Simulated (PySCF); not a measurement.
Input of a driver script around PySCF for `C(F)C1CC1`, coordinates in Å (PBE0-D3(BJ)/def2-SVP geometry):
```
{"job": {"kind": "xas", "xc": "BHandHLYP", "basis": {"default": "aug-pcX-1", "H": "pcseg-1"}}, "charge": 0, "multiplicity": 1}
F      2.247553     0.842513    -0.020315
C      1.479509    -0.281292     0.169546
C      0.227916    -0.218731    -0.645012
C     -1.017892    -0.877738    -0.128009
C     -0.921753     0.616719    -0.167875
H      1.230323    -0.356006     1.243525
H      2.086418    -1.162185    -0.104098
H      0.393644    -0.254571    -1.727016
H     -0.969456    -1.370985     0.847574
H     -1.669072    -1.380969    -0.846558
H     -0.800757     1.152860     0.777803
H     -1.507340     1.156102    -0.916392
```

**Question.** What does the run print?

**Answer.** 
```
coarse grid: 9776 points
cycle   1  E = -256.1996009288  dE =  6.909e-01  |g| = 4.718e-01  |ddm| = 3.532e+00
cycle   2  E = -256.2064569877  dE = -6.856e-03  |g| = 5.021e-01  |ddm| = 7.507e-01
cycle   3  E = -256.2426381078  dE = -3.618e-02  |g| = 4.344e-02  |ddm| = 3.276e-01
cycle   4  E = -256.2429089462  dE = -2.708e-04  |g| = 1.906e-02  |ddm| = 6.988e-02
cycle   5  E = -256.2429863248  dE = -7.738e-05  |g| = 4.623e-03  |ddm| = 2.587e-02
cycle   6  E = -256.2429911690  dE = -4.844e-06  |g| = 4.220e-04  |ddm| = 6.183e-03
final grid: 94040 points
cycle   7  E = -256.2724728965  dE = -6.781e-05  |g| = 3.475e-03  |ddm| = 4.391e-02
cycle   8  E = -256.2724730715  dE = -1.750e-07  |g| = 3.255e-03  |ddm| = 7.745e-03
cycle   9  E = -256.2724750549  dE = -1.983e-06  |g| = 3.912e-04  |ddm| = 2.992e-03
cycle  10  E = -256.2724750711  dE = -1.619e-08  |g| = 1.941e-04  |ddm| = 4.422e-04
cycle  11  E = -256.2724750778  dE = -6.673e-09  |g| = 1.859e-05  |ddm| = 1.934e-04
cycle  12  E = -256.2724750778  dE = -8.481e-11  |g| = 8.355e-06  |ddm| = 3.524e-05
converged SCF energy = -256.2724750778

C K edge
   eV          f      from atoms
  285.885   0.00944   C3
  285.899   0.00987   C4
  285.942   0.01763   C2
  286.105   0.00128   C4 C3
  286.118   0.04332   C3 C4
  286.608   0.01912   C4
  286.700   0.02388   C3
  286.729   0.02242   C2
  286.902   0.01106   C4 C2
  286.908   0.01587   C2 C4
  286.981   0.02212   C3
  287.031   0.05599   C1
  287.071   0.00275   C2
  287.073   0.00569   C4
  287.233   0.01107   C3
  287.283   0.02054   C2
  287.765   0.00390   C3 C4
  287.770   0.00527   C4 C3
  287.839   0.00312   C2
  287.853   0.01698   C1

F K edge
   eV          f      from atoms
  685.391   0.02465   F0
  686.411   0.00863   F0
  686.921   0.00078   F0
  687.135   0.00323   F0
  687.471   0.00681   F0
  687.832   0.00224   F0
  688.097   0.00261   F0
  688.208   0.00174   F0
```

The calculation used core-valence-separated Tamm–Dancoff BHandHLYP/aug-pcX-1 (pcseg-1 on H) in PySCF, non-relativistic, gas phase, PBE0-D3(BJ)/def2-SVP geometry. Atoms in this output count from 0. Absolute energies from this functional tend to lie a few eV below measured edges; no shift was applied. The SCF starts on a coarse grid and ends on the final one.

Carbon edge (atoms now counted from 1; roots within 0.03 eV on like atoms summed, the top roots left aside). The first line with a tenth or more of the strongest one's intensity is at 285.89 eV (f = 0.019, sum of 2), with the hole on C4/C5 (three-membered-ring carbon). The strongest listed is at 287.03 eV (f = 0.056; C2).

Fluorine edge (atoms now counted from 1; roots within 0.03 eV on like atoms summed, the top roots left aside). The first line with a tenth or more of the strongest one's intensity is at 685.39 eV (f = 0.025), with the hole on F1 (alkyl fluorine). It is also the strongest listed.

Kohn–Sham HOMO -9.73 eV, LUMO 0.71 eV, dipole moment 2.00 D.

Hardware: one thread of an Arm Neoverse V2, no GPU, on a shared host. Cost: 10 s of wall time, 0.74 GiB resident at most.

Shape of the structure used: `[F:1][CH2:2][CH:3]1[CH2:4][CH2:5]1`: F1–C2–C3–C4 -150°.
